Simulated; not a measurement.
Consider the isomerisation: `NC=C=O` → `N=C1CO1`.

Computed with an electronic-structure code on PBE0-D4/def2-TZVP structures; ΔE is electronic, products minus reactants. CCSD(T)/CBS is the MP2 limit (def2-TZVPP, def2-QZVPP) plus CCSD(T) − MP2 in def2-TZVPP, frozen cores. DFT in def2-TZVPP. Each species was taken in one conformer, which may not be the lowest.

`NC=C=O`:

Cartesian coordinates in Å:
```
N -0.729 0.609 0.648
C -0.327 -0.367 -0.311
C 0.940 -0.552 -0.615
O 2.064 -0.692 -0.863
H -0.377 0.430 1.577
H -0.505 1.556 0.376
H -1.066 -0.983 -0.812
```

`N=C1CO1`:

Z-matrix (Å, degrees):
```
C
C 1 1.439
O 1 1.480 2 54.1
H 1 1.086 2 120.5 3 99.2
H 1 1.086 2 120.4 3 -99.2
N 2 1.245 1 159.7 3 180.0
H 6 1.016 2 110.7 1 -0.0
```

CCSD(T)/CBS gives +51.4 kJ/mol.

Task: Another level gave +48.2 kJ/mol. Which?
A. LC-ωPBE/def2-TZVPP
B. ωB97M-V/def2-TZVPP
C. r2SCAN0/def2-TZVPP
D. BLYP/def2-TZVPP

Result: C. r2SCAN0 48.2, BLYP 62.7, LC-ωPBE 42.0, ωB97M-V 52.8 kJ/mol.

Task: What do rigid-rotor, harmonic-oscillator terms from PBE0-D4/def2-TZVP frequencies (298.15 K, 1 bar) make of the CCSD(T)/CBS value? (Estimate.)

Result: Computed: ΔZPE = +2.3 kJ/mol, ΔH = +51.1 kJ/mol, ΔS = -19 J/(mol·K), ΔG = +56.7 kJ/mol.

Largest T1 diagnostic among the species: 0.015.

In def2-TZVPP, CCSD(T) changes the Hartree–Fock value by −18.1 kJ/mol (the triples alone add −1.8 kJ/mol) and MP2 changes it by −17.9 kJ/mol. Leaving LDA and LC-ωPBE aside and taking each functional with its dispersion term where it has one, the values, not all of them listed here, spread over 17.5 kJ/mol, from ωB97X-V to BLYP-D4. LDA lies −4.6 kJ/mol from PBE without D4.

CCSD(T)/CBS has its own doubt, a few kJ/mol and more with outer-core shells, so smaller differences from it don't rank the levels.

Wall times of runs on species here (7 atoms): BLYP-D4/def2-TZVPP single point (2 runs), 1.1 to 2 s each; PBE0-D4/def2-TZVPP single point (2 runs), 1.4 to 2.8 s each; B97M-V/def2-TZVPP single point (2 runs), 4.9 to 7 s each; wB97M-V/def2-TZVPP single point (2 runs), 5.5 to 9 s each; PBE0-D4/def2-TZVP relaxation (2 runs), 15 to 21 s each; PBE0-D4/def2-TZVP vibrational analysis (2 runs), 47 s to 1.8 min each. They ran on 2 threads of Arm Neoverse V2 or Intel Xeon Platinum 8259CL. The hosts were shared with other jobs. The program was a development build.
